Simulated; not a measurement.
Two isomers of C2H4OS: A = `COC=S`, B = `C1OCS1`.

Gas-phase electronic energies from the program, PBE0-D4/def2-TZVP geometries. CCSD(T)/CBS adds triple-zeta CCSD(T) − MP2 to the extrapolated MP2 energy (def2 sets, frozen cores). Functionals use def2-TZVPP. B3LYP here is the variant with VWN-RPA as its local correlation; programs differ in this. One conformer a species, not always the lowest.

Q: Which is lower in electronic energy at CCSD(T)/CBS, and by how much? (An estimate is asked.)

A: the program gave: A, by 11.9 kcal/mol.

Q: Give E(B) − E(A) in kcal/mol with LDA (SPW92), CCSD(T)/def2-TZVPP, PBE0-D4, HF/def2-TZVPP, ωB97M-V, CCSD(T)/def2-SVP, B3LYP. (Estimate.)

A: The calculation gave: LDA (SPW92) 12.2, CCSD(T)/def2-TZVPP 12.5, PBE0-D4 10.6, HF/def2-TZVPP 12.9, ωB97M-V 11.3, CCSD(T)/def2-SVP 16.1, B3LYP 16.3. None reverses the order clearly.

Q: Does the order hold for the free energy at 298.15 K (harmonic terms from PBE0-D4)? (Best estimate.)

A: Computed: Yes: G(B) − G(A) = +13.8 kcal/mol, for one conformer each. Modes under 60 cm⁻¹, often nearly free rotors, make the harmonic entropy too high.

Largest T1 diagnostic: 0.017.

From PBE to PBE0 (25 % exact exchange), in def2-TZVPP and without D4, E(B) − E(A) moves by −3.3 kcal/mol. At CCSD(T), def2-SVP lies +4.2 kcal/mol from the extrapolated value and def2-TZVPP +0.6 kcal/mol.

Wall times of runs on species here (8 atoms): CCSD(T)/def2-SVP single point (2 runs), 1.1 to 2 s each; B97M-V/def2-TZVPP single point (2 runs), 4.8 to 4.9 s each; CCSD(T)/def2-TZVPP single point (2 runs), 16 to 34 s each; PBE0-D4/def2-TZVP vibrational analysis (2 runs), 35 to 75 s each. They ran on 2 threads of Intel Xeon Platinum 8488C or Intel Xeon Platinum 8581C. The hosts were shared, and the program was a development build.
